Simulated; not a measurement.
`OC(O)(F)Cl`, relaxed with RKS PBE-D4/def2-SVP from a rough embedded geometry. The force threshold is 0.03 eV/Å; the program also tests the step.

Charge 0, multiplicity 1.

Start:

```xyz
7

O    -0.161    1.190    0.396
C    -0.195   -0.095   -0.064
O     1.013   -0.673    0.198
F    -1.051   -0.811    0.657
Cl   -0.571   -0.190   -1.776
H     0.080    1.713   -0.465
H     0.886   -1.134    1.054
```

By how much does the energy fall, and how many steps does the optimiser take? (Best estimate.)

The calculation gave: 40.03 kJ/mol, in 14 steps, 2 of them rejected.

Which bonds change most? (Best estimate.)

The program gave: C2–Cl5 from 1.755 to 1.820 Å; O1–H6 from 1.036 to 0.977 Å; C2–F4 from 1.329 to 1.358 Å; C2–O3 from 1.365 to 1.372 Å.

Give the relaxed structure. (An estimate is asked.)

The calculation gave: 
```xyz
7

O    -0.280    1.132    0.364
C    -0.268   -0.167   -0.079
O     0.927   -0.817    0.103
F    -1.271   -0.787    0.595
Cl   -0.618   -0.276   -1.861
H     0.363    1.629   -0.176
H     1.147   -0.714    1.053
```
